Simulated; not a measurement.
A first try at a search for lower mean-field states of H₃OPS, SMILES OPS, using the program through its Python package.

Script `states.py`:
```python
# -*- coding: utf-8 -*-
"""Does a wider search find a lower mean-field state of H3OPS?"""

import dft as az
import numpy as np

geometry_ang = [
    ("O", [-1.4, 0.3434, -0.5246]),
    ("P", [-0.042, 0.842, 0.1079]),
    ("S", [0.5847, -1.0798, 0.6149]),
    ("H", [-1.6822, -0.4242, -0.1009]),
    ("H", [0.7038, 1.0044, -1.1065]),
    ("H", [1.8777, -0.7499, 0.963]),
]
h3ops = az.Crystal.molecule()
for symbol, xyz in geometry_ang:
    h3ops = h3ops.atom(symbol, xyz)
symbols = [site.symbol for site in h3ops.cartesian_sites]

start = np.array([site.position_ang for site in h3ops.cartesian_sites])
for factor in [1.0, 1.25, 1.6]:
    xyz = (start - start.mean(axis=0)) * factor
    scaled = az.Crystal.molecule()
    for symbol, place in zip(symbols, xyz):
        scaled = scaled.atom(symbol, place.tolist())
    job = (
        scaled.calculation()
        .basis(gaussian="6-31G*")
        .functional("pbe0")
        .spin("collinear")
    )
    for search in ("off", "standard"):
        try:
            data = job.scf(lower_state_search=search).run(threads=1, pin="off").report()
        except az.DftError as error:
            print(f"x{factor} search {search}: {type(error).__name__}")
            continue
        state = data["mean_field"]["state"]
        print(f"all distances x{factor}, search {search:8s} E = {data['free_energy_ev']:.5f} eV  <S^2> = {abs(state['spin_squared']):.3f}  other states met: {len(data['mean_field']['others'])}")
```

```console
$ python states.py
Traceback (most recent call last):
  File "states.py", line 34, in <module>
    data = job.scf(lower_state_search=search).run(threads=1, pin="off").report()
TypeError: 'dict' object is not callable
```

Why does it end like this?

The fault: report is a dict, not a method. Mended:

```diff
--- before
+++ after
@@ -33,3 +33,3 @@
         try:
-            data = job.scf(lower_state_search=search).run(threads=1, pin="off").report()
+            data = job.scf(lower_state_search=search).run(threads=1, pin="off").report
         except az.DftError as error:
```

The mended script runs so:

```console
$ python states.py
all distances x1.0, search off      E = -22208.95147 eV  <S^2> = 0.000  other states met: 0
all distances x1.0, search standard E = -22208.95147 eV  <S^2> = 0.000  other states met: 0
all distances x1.25, search off      E = -22205.31286 eV  <S^2> = 0.000  other states met: 0
all distances x1.25, search standard E = -22205.31286 eV  <S^2> = 0.000  other states met: 1
all distances x1.6, search off      E = -22196.00081 eV  <S^2> = 0.000  other states met: 0
all distances x1.6, search standard E = -22196.83744 eV  <S^2> = 1.972  other states met: 15
```

Notes:
- Total energies depend on the basis set; only differences at equal settings carry meaning.
- The count of other states can hold repeated and symmetry-equivalent ends of the search; scaling all distances is a test, and for more than two atoms no physical path.
- The geometry comes from a force field and isn't relaxed at this level.
- The expectation value of S² is noticeably off S(S+1) in at least one run, so that state is spin-contaminated.
- Finished in 43 s on 1 thread of Arm Neoverse V1, on a shared host, peak memory 0.23 GiB.
